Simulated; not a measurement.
The same path of CH$_{6}$BN (9 atoms, charge 0, multiplicity 1) was run twice with different band settings. Lost on the way: B1–C2, B1–H6. Made: C2–H6.

Theory: RKS PBE-D4/def2-SVP.

Relaxed end points:

```xyz
9
Properties=species:S:1:pos:R:3
B 0.327 0.170 -0.052
C 0.679 -0.077 1.467
H -0.177 -0.397 2.098
H 1.475 -0.849 1.554
H 1.113 0.842 1.917
H 1.185 0.542 -0.842
N -0.962 -0.024 -0.566
H -1.752 -0.333 0.004
H -1.203 0.128 -1.545
```

```xyz
9
Properties=species:S:1:pos:R:3
B -0.951 1.697 -0.609
C 1.147 -0.360 1.513
H 0.203 -0.828 1.853
H 1.923 -0.514 2.285
H 0.986 0.724 1.356
H 1.484 -0.823 0.566
N -1.282 0.385 -0.902
H -0.831 -0.409 -0.433
H -1.995 0.128 -1.594
```

Common settings: climbing image yes; spring 5.0 eV/Å²; optimiser quadratic models (default); start path through a guess of the saddle point; force threshold 0.05 eV/Å; iteration limit 60; end points relaxed.

| run | movable images |
| --- | --- |
| 1 | 5 |
| 2 | 2 |

**Question.** What does each run give, and how far can it be trusted?

**Answer.** Run 1: converged after 35 iterations, highest image 4.036 eV above the first end. Beside the main top the profile has a ripple of under 15 meV (maxima at images 2, 5), which may be a very shallow well or noise. Neighbouring images differ by up to 4.0 eV, so the band resolves the path poorly. A vibrational analysis at the climbing image gives one clearly imaginary mode, 1040i cm⁻¹: a first-order saddle point.
Run 2: converged after 43 iterations, highest image 4.036 eV above the first end. Neighbouring images differ by up to 4.0 eV, so the band resolves the path poorly. Another band between the same ends (5 images) ends at a top of the same energy, where a vibrational analysis finds 1 clearly imaginary mode. So few images can step over the top or miss a turn of the path.
The orbitals stay closed-shell, which can raise the energy where a bond breaks towards radicals; this wasn't checked here.

Wall times: PBE-D4/def2-SVP relaxation (2 runs, 9 atoms), 3.6 to 13 s each; PBE-D4/def2-SVP vibrational analysis, 19 s; PBE-D4/def2-SVP path search (2 runs, 9 atoms), 47 to 96 s each. They ran on one thread of AMD EPYC 9R45 (Zen 5). Launch command: `dft run input.yaml --threads 1 --pin off --max-ram 2048MiB --backend cpu --events-out ev --progress --plain --runs-dir out`. This isn't a like-for-like benchmark. The hosts were shared, so the times are rough. The program was a development build.
